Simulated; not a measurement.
A made-up structure of CH2OS2, singlet:

C1  (-0.297, 0.434, -0.054)
O2  (-0.070, -0.338, 1.116)
S3  (1.145, -1.321, 0.472)
S4  (0.180, -0.807, -1.320)
H5  (1.706, -1.984, 1.519)
H6  (-1.341, 0.740, -0.122)
(Å)

It is relaxed with PBE-D4/def2-SVP and then PBE0-D4/def2-TZVP. Atoms count as bonded within 1.22 times the sum of their covalent radii (H–H: 0.88 Å). The end point is not checked to be a true minimum.

(1) Does its bonding change? (A judgement: the text doesn't fix the answer.)

## Answers

(1) The calculation gives: Yes. Formed: none; broken: S3–S4.

Where it ends: The first stage lowers the energy by 4.67 eV in 10 steps. It ends as CH₂OS₂ ([S][CH][O][SH]):
C1  (-0.431, 0.055, -0.177)
O2  (0.141, -0.440, 0.899)
S3  (1.342, -1.603, 0.571)
S4  (-0.079, -0.353, -1.697)
H5  (1.533, -1.723, 1.899)
H6  (-1.183, 0.788, 0.116)
(Å)

Labels in which every atom is bracketed show which atoms are joined, not bond orders.

For scale, one of the runs: PBE0-D4/def2-TZVP relaxation, 148 basis functions, launched by `dft run in.yaml --threads 2 --pin off --events-out ev --progress --plain --max-ram 4352MiB`. Hardware: 2 CPU threads of an Intel Xeon Platinum 8259CL, shared host. Wall time about 26 s.
